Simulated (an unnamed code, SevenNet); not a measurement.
## How the equilibrium volume per atom of chalcopyrite CdSnP₂ moves with the method

No measured value is used here.

```
level (code)           value (Å³/atom)
---------------------  ---------------
SevenNet-0                       26.28
LDA (unnamed code)                       ___
BLYP (unnamed code)                    27.84
PBE (unnamed code)                     26.19
PBEsol (unnamed code)                  25.05
PBEsol+SOC (unnamed code)              25.02
revPBE (unnamed code)                    ___
RPBE (unnamed code)                      ___
PBE-D3(BJ) (unnamed code)              25.22
r²SCAN (unnamed code)                    ___
r²SCAN-D4 (unnamed code)               25.24
r²SCAN+rVV10 (unnamed code)            25.22
```

Fill in the missing entries.


- LDA (unnamed code), value (Å³/atom): 24.37
- revPBE (unnamed code), value (Å³/atom): 26.79
- RPBE (unnamed code), value (Å³/atom): 27.02
- r²SCAN (unnamed code), value (Å³/atom): 25.52

SevenNet-0, LDA, BLYP, PBE, PBEsol, PBEsol+SOC, revPBE, RPBE, PBE-D3(BJ), r²SCAN, r²SCAN-D4, r²SCAN+rVV10: the relaxation could not lower the start's symmetry, so the cell can be a saddle point above a distorted one. BLYP: the gap of the solid is closed in this run. Cutoffs differ between the levels. The unnamed code's density-functional and Hartree–Fock values are scalar-relativistic unless marked +SOC, with PAW data made under PBE.

Machine-learned potentials (SevenNet-0) are trained on DFT data: a solid inside that data is no test of them.
